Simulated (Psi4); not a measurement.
# CHF2O (SMILES O[C](F)F): a chain of runs

We compute a geometry optimisation (UB97-3c/def2-mTZVP), then vibrational wavenumbers of CHF2O. 

The calculation is run with Psi4 1.11.

### Step 1. The molecule

CHF2O: 5 atoms, total charge 0, spin state doublet. As SMILES, `O[C](F)F`. The coordinates come from a GFN2-xTB relaxation. This is one conformer, not always the lowest. The run starts from this shape.

Bond lengths: O1–C2 1.317 Å, C2–F3 1.344 Å, C2–F4 1.345 Å, O1–H5 0.974 Å. Angles: O1–C2–F3 116.5°, O1–C2–F4 116.3°, F3–C2–F4 108.6°, C2–O1–H5 115.0°.

### Step 2. A geometry optimisation at UB97-3c/def2-mTZVP (density fitting) (run 1)

Contents of job.inp:

```
memory 1600 MB

molecule mol {
  0 2
  O     -0.219730     0.891390    -0.426260
  C      0.113490    -0.378530    -0.328810
  F      1.066290    -0.680990     0.569830
  F     -0.899720    -1.252730    -0.190070
  H     -0.060340     1.420850     0.375310
  units angstrom
}

set {
  reference    uks
  geom_maxiter 60
}

e = optimize('b97-3c')
```

Started as:

```console
$ psi4 -i job.inp -o job.out -n 1
```

job.out:

```text
[...]
  Running in c1 symmetry.
[...]
  Nuclear repulsion =  124.745774101078439
[...]
  Multiplicity = 2
[...]
  Nalpha       = 17
  Nbeta        = 16
[...]
    Number of basis functions: 84
[...]
   @DF-UKS iter   1:  -313.26851859556103   -7.84691e-02   8.68468e-03 ADIIS/DIIS
[...]
   @DF-UKS iter   7:  -313.44385942199784   -1.36424e-12   5.17686e-09 DIIS
[...]
   @S^2 Observed:                7.528441845E-01
[...]
    Orbital Energies [Eh]
    ---------------------
    Alpha Occupied:
       1A    -24.283744     2A    -24.277960     3A    -18.819393
       4A    -10.104501     5A     -1.198394     6A     -1.136816
       7A     -1.021914     8A     -0.643888     9A     -0.559204
      10A     -0.526027    11A     -0.483758    12A     -0.422291
      13A     -0.398741    14A     -0.387812    15A     -0.371053
      16A     -0.334544    17A     -0.194137
    Alpha Virtual:
      18A      0.000258    19A      0.100569    20A      0.104847
      21A      0.163460    22A      0.166818    23A      0.178917
      24A      0.234410    25A      0.236396    26A      0.273382
[...]
  @DF-UKS Final Energy:  -313.44385942199784
   => Energetics <=
    Nuclear Repulsion Energy =            124.5168583337146231
    One-Electron Energy =                -681.1631834587999492
    Two-Electron Energy =                 278.2761076138274348
    DFT Exchange-Correlation Energy =     -35.0583519914982773
    Empirical Dispersion Energy =          -0.0152899192416637
    VV10 Nonlocal Energy =                  0.0000000000000000
    Total Energy =                       -313.4438594219978427
[...]
 Multipole Moments:
 ------------------------------------------------------------------------------------
     Multipole            Electronic (a.u.)      Nuclear  (a.u.)        Total (a.u.)
 ------------------------------------------------------------------------------------
 L = 1.  Multiply by 2.5417464519 to convert [e a0] to [Debye]
 Dipole X            :          0.3520324           -0.0069328            0.3450996
 Dipole Y            :         -2.1777581            2.9187994            0.7410412
 Dipole Z            :          0.2167646           -0.2272452           -0.0104806
 Magnitude           :                                                    0.8175241
[...]
  -Total Gradient:
     Atom            X                  Y                   Z
    ------   -----------------  -----------------  -----------------
       1        0.000052647405     0.000076915700    -0.000036037362
       2        0.000119725504    -0.000060108087     0.000081186839
       3       -0.000139346269     0.000067799687    -0.000005611247
       4        0.000035252635     0.000019662012    -0.000123300488
       5       -0.000047164080     0.000014402834     0.000034817679
[...]
    Final optimized geometry and variables:
    Molecular point group: c1
    Full point group: C1
    Geometry (in Angstrom), charge = 0, multiplicity = 2:
    O           -0.437032300787     1.249576135780    -0.098222693073
    C            0.153259674507     0.052386988224    -0.286537794625
    F            1.030825318275    -0.293430403224     0.690789200908
    F           -0.773168366062    -0.893169888602    -0.428288513967
    H            0.254119097054     1.913033725432     0.022249143645
    Psi4 run time: 0:01:17.39
[...]
```

The script printed:

```text
Optimizer: Optimization complete!
```

Wall time 79 s (1 thread of Intel Xeon Platinum 8375C at 2.90GHz (Ice Lake), shared host); peak memory 0.5 GiB.

Steps, from the record of the run:

```tsv
step	energy from the first frame kept (eV)	largest force (eV/Å)
0	0.0000	0.9532
1	-0.0016	0.8413
2	-0.0287	0.2263
3	-0.0323	0.1020
4	-0.0452	0.3856
5	-0.0757	0.9052
6	-0.0810	1.3366
7	-0.1054	0.4176
8	-0.1100	0.1135
9	-0.1103	0.0207
10	-0.1103	0.0081
```

After the run. Bond lengths: O1–C2 1.348 Å, C2–F3 1.358 Å, C2–F4 1.331 Å, O1–H5 0.966 Å. Angles: O1–C2–F3 114.1°, O1–C2–F4 109.9°, F3–C2–F4 110.2°, C2–O1–H5 108.3°.

### Step 3. Vibrational wavenumbers at UB97-3c/def2-mTZVP (density fitting) (run 2)

Contents of job.dat:

```
memory 1600 MB

molecule mol {
  0 2
  O     -0.79904613     1.63958119    -0.27504208
  C      0.31644409    -0.62277814    -0.63090585
  F      1.97480159    -1.27627756     1.21597451
  F     -1.43425111    -2.40962191    -0.89877642
  H      0.50703998     2.89333510    -0.04738299
  units bohr
}

set reference uks
set t 298.15
set rotational_symmetry_number 1

result, w = freq("b97-3c", return_wfn=True)
print_variables()
```

Started as:

```console
$ psi4 job.dat job.out -n 1
```

job.out, cut to the lines that bear on the results:

```text
[...]
  Running in c1 symmetry.
[...]
  Nuclear repulsion =  124.516874312809321
[...]
  Multiplicity = 2
[...]
  Nalpha       = 17
  Nbeta        = 16
[...]
    Number of basis functions: 84
[...]
   @DF-UKS iter   1:  -313.27665325904974   -1.11890e-01   8.60665e-03 ADIIS/DIIS
[...]
   @DF-UKS iter  14:  -313.44385955518277   -4.54747e-13   1.07754e-09 DIIS
[...]
   @S^2 Observed:                7.528439667E-01
[...]
  @DF-UKS Final Energy:  -313.44385955518277
   => Energetics <=
    Nuclear Repulsion Energy =            124.5193323682319715
    One-Electron Energy =                -681.1677853632157849
    Two-Electron Energy =                 278.2783991704185382
    DFT Exchange-Correlation Energy =     -35.0585115808809462
    Empirical Dispersion Energy =          -0.0152941497365691
    VV10 Nonlocal Energy =                  0.0000000000000000
    Total Energy =                       -313.4438595551827689
[...]
 Multipole Moments:
[...]
  -Total Gradient:
     Atom            X                  Y                   Z
    ------   -----------------  -----------------  -----------------
       1        0.000225623662     0.000283568028     0.000024220919
       2        0.000150906046    -0.000038797488     0.000065463191
       3       -0.000144205527     0.000067488730     0.000002107521
       4        0.000035366457     0.000024273744    -0.000124563074
       5       -0.000242052328    -0.000220352061    -0.000018909121
[...]
  ==> Harmonic Vibrational Analysis <==
[...]
  Freq [cm^-1]                 275.0225            485.0774            495.4999
[...]
  IR activ [km/mol]            111.7054            16.1043              1.3147
[...]
  Freq [cm^-1]                 677.0997           1001.9668           1056.2595
[...]
  IR activ [km/mol]             6.9898             77.4062             190.1958
[...]
  Freq [cm^-1]                1214.9889           1355.5334           3756.1480
[...]
  IR activ [km/mol]            413.1374            123.4792            77.1575
[...]
  Total E_0, Enthalpy at 0 [K]                                                         -313.42035421 [Eh]
[...]
  Total H, Enthalpy at  298.15 [K]                                                     -313.41544924 [Eh]
[...]
  Total G, Gibbs energy at  298.15 [K]                                                 -313.44736725 [Eh]
[...]
```

The script printed:

```text
Warning: used thermodynamics relations inappropriate for low-frequency modes: ['275.0225' '485.0774' '495.4999']
```

Run time: 3 min. Hardware: 1 thread of Intel Xeon Platinum 8375C at 2.90GHz (Ice Lake), shared host; peak memory 0.48 GiB.

### Step 4. Results

```
                                                                            quantity             value
                                  run 1, UB97-3c/def2-mTZVP: total energy at the end     -313.44386 Eh
                                            run 1, UB97-3c/def2-mTZVP: dipole moment            2.08 D
                       run 1, UB97-3c/def2-mTZVP: HOMO energy (highest over α and β)          -5.28 eV
                        run 1, UB97-3c/def2-mTZVP: LUMO energy (lowest over α and β)          -3.10 eV
                                                     run 1, UB97-3c/def2-mTZVP: ⟨S²⟩             0.753
                               run 2, UB97-3c/def2-mTZVP: lowest harmonic wavenumber          275 cm⁻¹
                              run 2, UB97-3c/def2-mTZVP: highest harmonic wavenumber         3756 cm⁻¹
                                        run 2, UB97-3c/def2-mTZVP: zero-point energy       61.7 kJ/mol
run 2, UB97-3c/def2-mTZVP: ideal-gas entropy at 298.15 K (symmetry number 1 as used)  67.2 cal/(mol K)
```

What this shows: The optimisation (run 1, UB97-3c/def2-mTZVP) took 11 steps and changed the energy by -0.110 eV. All 9 modes (run 2, UB97-3c/def2-mTZVP) are real, so the shape is a minimum at this level.
